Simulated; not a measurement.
A set of cells, compared by their volume per atom.

Cell A: Ba2YHO3 (I4mm), 7 atoms in the cell; this is a structure built by hand that this text hasn't matched to a measured one, k-point mesh 8×8×8 on the run's own vectors.
```yaml
crystal:
  lattice:
    - [0.00000, -4.41258, 0.00000]
    - [4.41258, 0.00000, 0.00000]
    - [-2.20629, 2.20629, 6.80049]
  atoms:
    - { symbol: Y, position: [0.01168, 0.01168, 0.02336] }
    - { symbol: O, position: [0.49222, 0.99222, 0.98445] }
    - { symbol: O, position: [0.99222, 0.49222, 0.98445] }
    - { symbol: O, position: [0.17251, 0.17251, 0.34503] }
    - { symbol: H, position: [0.83073, 0.83073, 0.66146] }
    - { symbol: Ba, position: [0.36346, 0.36346, 0.72693] }
    - { symbol: Ba, position: [0.63716, 0.63716, 0.27433] }
```

Cell B: Ba2YHO3 (Immm), 7 atoms in the cell; this is a structure built by hand that this text hasn't matched to a measured one, k-point mesh 8×8×8 on the run's own vectors.
```yaml
crystal:
  lattice:
    - [0.00000, -4.40303, 0.00000]
    - [4.20340, 0.00000, 0.00000]
    - [-2.10170, 2.20151, 6.89236]
  atoms:
    - { symbol: Y, position: [0.00000, 0.00000, 0.00000] }
    - { symbol: O, position: [0.50000, 0.00000, 0.00000] }
    - { symbol: H, position: [0.00000, 0.50000, 0.00000] }
    - { symbol: O, position: [0.16411, 0.16411, 0.32822] }
    - { symbol: O, position: [0.83589, 0.83589, 0.67178] }
    - { symbol: Ba, position: [0.34771, 0.34771, 0.69542] }
    - { symbol: Ba, position: [0.65229, 0.65229, 0.30458] }
```

Computed with an electronic-structure code (plane waves, PAW), the program's default PAW set. Each column's cells are at rest at that level. The structures are the rest points that the relaxations reached, not proven lowest. The meshes named are those of the closing points.

Values (Å³):

```tsv
system	PBE
A	18.92
B	18.22
```

With PBE the value of A exceeds that of B by 0.7 Å³.

The program is a first-principles code.
